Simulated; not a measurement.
Born–Oppenheimer molecular dynamics of C2H6S + H4N (14 atoms, charge 1, multiplicity 1). It goes on from the last frame of an earlier run, with new velocities.

Computed with RKS r2SCAN/STO-3G.

- ensemble: NVT, Langevin thermostat
- time step: 0.5 fs
- steps asked: 318
- set temperature: 1000 K
- friction: 0.02 /fs
- seed: 948452

First frame:

```xyz
14
Properties=species:S:1:pos:R:3
N -0.096 0.662 -1.933
H 0.152 1.030 -2.913
H 0.706 0.642 -1.012
H -0.674 -0.224 -2.040
H -0.702 1.465 -1.623
C 0.196 -1.132 0.835
S 1.344 0.308 0.686
C 0.385 1.698 1.506
H 0.266 -1.654 1.850
H 0.497 -1.962 0.070
H -0.753 -0.773 0.480
H 0.368 1.474 2.607
H 1.022 2.544 1.230
H -0.659 1.841 1.220
```

(1) What does the run give?

(2) What happens to the structure?

(3) How do temperature and energy run in time?

## Answers

(1) The run went to its last step.

* steps done: 318
* time covered: 159 fs
* mean temperature over the second half: 1096 K
* spread of the potential energy over the second half: 18.9 meV per atom
* mean potential energy of the second half above the start: 53.0 meV per atom

A run of 0.16 ps of so small a system gives no equilibrium averages. Limits of this set-up: minimal basis, the dipole of an ion depends on the origin.

(2) Joined: H3–S7 1.84 → 1.58 Å. It ends as C2H7S + H3N (total charge +1). Pairs count as bonded within 1.25 times the sum of covalent radii (0.12 Å more for H–H). The details hang on the random start.

(3) 
```csv
time (fs),T (K),potential energy less start (eV)
0.0,929,0.000
13.0,743,0.416
26.0,718,0.368
39.0,903,0.570
52.0,1067,0.316
65.0,842,0.737
78.0,1019,1.125
91.0,1025,0.662
104.0,835,0.648
117.0,1138,0.682
130.0,945,1.006
143.0,1202,0.889
156.0,1365,0.661
```

The run took 20 min on 1 thread of Arm Neoverse V1, on a shared host, peak memory 0.11 GiB.
